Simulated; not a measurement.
Input file for the program: R-BHLYP/def2-TZVPPD on C2H4 (SMILES C=C) with ghost functions. Files ending in .json are basis or fitting sets from the Basis Set Exchange.

Input:
```yaml
crystal:
  periodic: [false, false, false]
  atoms:
    - {symbol: C, position_ang: [-0.59843565, -0.09265139, -0.06241815]}
    - {symbol: C, position_ang: [0.72115646, 0.00542229, 0.00956969]}
    - {symbol: H, position_ang: [-1.22991201, 0.78381028, -0.14477628]}
    - {symbol: H, position_ang: [-1.09910985, -1.05316677, -0.04231906]}
    - {symbol: H, position_ang: [1.35262203, -0.87117569, 0.09082696]}
    - {symbol: H, position_ang: [1.22190329, 0.96588439, -0.01056249]}
basis:
  gaussian:
    orbitals: def2-TZVPPD.json
    ghost_atoms:
      - {symbol: O, position_ang: [-0.09372518, -1.07083172, 3.30214125]}
      - {symbol: C, position_ang: [-0.12259623, 0.08719422, 3.24697847]}
      - {symbol: O, position_ang: [-0.15266603, 1.24595308, 3.21244624]}
hamiltonian:
  xc: {name: BHLYP}
scf: {lower_state_search: off}
```

The head of its log:

```
WARN dft: RAYON_NUM_THREADS=1 ignored (pool sized by the plan → 1); use --threads N
Functional definition: BHLYP
these checks for a lower state are left out or cut short: stability, starts, cluster_reference, orbital_swaps, neighbouring_geometries, increment
integrals: 0.15 GiB planned
1214 factors; their error is unknown
mean field: 1.45 GiB planned
mean field evaluation 1: about -2134.5410 eV, gradient 3.8e1 eV
mean field evaluation 2: about -2135.6839 eV, gradient 3.0e1 eV
```

Task: What total energy does the run end on?

Result: -78.5663 hartree.
